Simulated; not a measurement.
The input, for the program:

```yaml
crystal:
  periodic: [false, false, false]
  atoms:
    - {symbol: B, position_ang: [0.000000, 0.000000, 0.728453]}
    - {symbol: B, position_ang: [0.000000, 0.000000, -0.796586]}
    - {symbol: H, position_ang: [0.000000, 0.000000, 2.040453]}
    - {symbol: H, position_ang: [0.000000, 0.000000, -1.972320]}
basis:
  gaussian: {orbitals: STO-3G}
correlation: {active_space: {window: {electrons: 6, orbitals: 3}, fixed_orbitals: true, states: [{multiplicity: 1, weights: [0.5, 0.5, 1]}], root: 0}}
output: {forces: true}
```

```sh
$ dft run in.yaml --threads 1 --pin off --events-out ev --progress --plain --max-ram 2393MiB
```

The program prints:

```
185 factors; integrals over basis functions are off by at most 3.2e-8 eV
mean field evaluation 1: about -1350.9000 eV, gradient 1.2e1 eV
mean field evaluation 2: about -1350.8851 eV, gradient 1.2e1 eV
mean field evaluation 4: about -1351.6200 eV, gradient 7.8e-2 eV
mean field evaluation 8: about -1351.6199 eV, gradient 7.3e-5 eV
mean field evaluation 16: about -1351.6328 eV, gradient 2.0e-4 eV
mean field -1351.61987640 eV, -49.6711142967 hartree, gradient 1.1e-6 eV, S^2 0.000000; 2 other end points of the search recorded, 0 dependent functions left out
reference -1351.61987640 eV, -49.6711142967 hartree; 6, 6 occupied and 6, 6 virtual orbitals, 185 factors
Error: 3 states are sought, and the space of determinants holds 1 states of this symmetry and spin
```

The run gave no result to rely on (stopped by an error).

Ran on 1 thread of Arm Neoverse V1, shared host: 0.06 s wall, 0.18 GiB peak host memory.
